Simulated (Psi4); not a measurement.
# H2O2Si (SMILES O[Si]O): a chain of runs

Wanted: a geometry optimisation (MP2/aug-cc-pVDZ), then the harmonic vibrations of H2O2Si. 

The results are computed with Psi4 1.11.

### 1 Starting point

H2O2Si: 5 atoms, total charge 0, spin state singlet. SMILES: `O[Si]O`. The shape is that of a PBE0-D4/def2-TZVP optimisation. The run starts from this shape.

Bond lengths: O1–Si2 1.642 Å, Si2–O3 1.663 Å, O1–H4 0.964 Å, O3–H5 0.960 Å. Angles: O1–Si2–O3 99.4°, Si2–O1–H4 117.5°, Si2–O3–H5 116.1°.

### 2 A structure relaxation at MP2/aug-cc-pVDZ (density fitting, density fitting for correlation) (run 1)

h2o2si.inp reads:

```
memory 1600 mb

molecule system {
  0 1
  O     -1.443200    -0.105600    -0.275000
  Si    -0.212000    -0.791300     0.567700
  O      1.036000     0.187500     0.068600
  H     -1.231900     0.648900    -0.836100
  H      1.901100    -0.013100     0.433400
  units angstrom
}

set globals {
  basis aug-cc-pVDZ
  geom_maxiter 60
  freeze_core true
}

optimize("mp2")
print_variables()
```

Command:

```bash
$ psi4 -i h2o2si.inp -o h2o2si.out -n 1
```

h2o2si.out, cut to the lines that bear on the results:

```text
[...]
  Running in c1 symmetry.
[...]
  Nuclear repulsion =  103.646253627355790
[...]
  Multiplicity = 1
[...]
  Nalpha       = 16
  Nbeta        = 16
[...]
   @DF-RHF iter   6:  -439.90904819382797   -4.08090e-06   1.10177e-05 DIIS
[...]
   @DF-RHF iter   8:  -439.90745495620666    2.84217e-13   6.47001e-10 DIIS
[...]
    Final optimized geometry and variables:
[... 11 lines left out ...]
  Variable Map:
  ----------------------------------------------------------------------------
  "CURRENT CORRELATION ENERGY"           =>      -0.497613749460
  "CURRENT ENERGY"                       =>    -440.405068705668
  "CURRENT REFERENCE ENERGY"             =>    -439.907454956207
  "CUSTOM SCS-MP2 CORRELATION ENERGY"    =>      -0.484373129102
  "CUSTOM SCS-MP2 TOTAL ENERGY"          =>    -440.391828085309
  "DD SOLVATION ENERGY"                  =>       0.000000000000
  "HF KINETIC ENERGY"                    =>     439.410250090984
  "HF POTENTIAL ENERGY"                  =>    -879.317705047192
  "HF TOTAL ENERGY"                      =>    -439.907454956207
  "HF VIRIAL RATIO"                      =>       2.001131527690
  "MP2 CORRELATION ENERGY"               =>      -0.497613749460
  "MP2 DOUBLES ENERGY"                   =>      -0.497613749460
  "MP2 OPPOSITE-SPIN CORRELATION ENERGY" =>      -0.367502168402
[...]
```

Standard output:

```text
Optimizer: Optimization complete!
```

Run time: 18 s. Hardware: 1 thread of Intel Xeon 6975P-C (Granite Rapids), shared host; peak memory 0.3 GiB.

The path in brief:

```tsv
step	energy from the first frame kept (eV)	largest force (eV/Å)
0	0.0000	2.2558
1	-0.0867	0.5944
2	-0.0963	0.1247
3	-0.0977	0.0482
4	-0.0979	0.0114
5	-0.0979	0.0048
```

After the run. Bond lengths: O1–Si2 1.699 Å, Si2–O3 1.722 Å, O1–H4 0.972 Å, O3–H5 0.968 Å. Angles: O1–Si2–O3 97.5°, Si2–O1–H4 114.3°, Si2–O3–H5 114.4°.

### 3 The harmonic vibrations at MP2/aug-cc-pVDZ (density fitting, density fitting for correlation) (run 2)

input.in reads:

```
memory 1600 MB

molecule molecule1 {
  0 1
  O
  Si 1 R2
  O 2 R3 1 A3
  H 1 R4 2 A4 3 D4
  H 3 R5 2 A5 1 D5

  R2 = 1.699169
  R3 = 1.722342
  A3 = 97.50414
  R4 = 0.97179
  A4 = 114.30714
  D4 = -0.00078
  R5 = 0.968275
  A5 = 114.42882
  D5 = -179.9991
}

set {
  t                          400.0
  freeze_core                true
  rotational_symmetry_number 1
}

result, w = frequencies("mp2/aug-cc-pVDZ", return_wfn=True)
```

Command:

```bash
$ psi4 -i input.in -o input.out -n 1
```

input.out, cut to the lines that bear on the results:

```text
[...]
   @DF-RHF iter  10:  -439.90745491510211   -3.95346e-10   3.75914e-08 DIIS
[...]
  @DF-RHF Final Energy:  -439.90745467226361
[...]
   @DF-RHF iter   2:  -439.83435145190680   -8.68392e-02   4.88520e-03 ADIIS/DIIS
[...]
  Total H, Enthalpy at  400.00 [K]                                                     -440.36971715 [Eh]
[...]
  Total G, Gibbs energy at  400.00 [K]                                                 -440.41396933 [Eh]
[...]
```

The script printed:

```text
Warning: used thermodynamics relations inappropriate for low-frequency modes: ['308.9755' '460.0757' '518.2782']
```

Run time: 62 s. Hardware: 1 thread of Intel Xeon 6975P-C (Granite Rapids), shared host; peak memory 0.31 GiB.

### 4 Results

```
                                                                      quantity             value
                               run 1, MP2/aug-cc-pVDZ: total energy at the end     -440.40507 Eh
           run 1, MP2/aug-cc-pVDZ: correlation energy (7 core orbitals frozen)        -497.6 mEh
                                    run 2, MP2/aug-cc-pVDZ: correlation energy        -497.6 mEh
                            run 2, MP2/aug-cc-pVDZ: lowest harmonic wavenumber          309 cm⁻¹
                           run 2, MP2/aug-cc-pVDZ: highest harmonic wavenumber         3834 cm⁻¹
                                     run 2, MP2/aug-cc-pVDZ: zero-point energy       73.1 kJ/mol
run 2, MP2/aug-cc-pVDZ: ideal-gas entropy at 400 K (symmetry number 1 as used)  69.4 cal/(mol K)
```

The optimisation (run 1, MP2/aug-cc-pVDZ) took 6 steps and changed the energy by -0.098 eV. All 9 modes are real, so the shape is a minimum at this level.
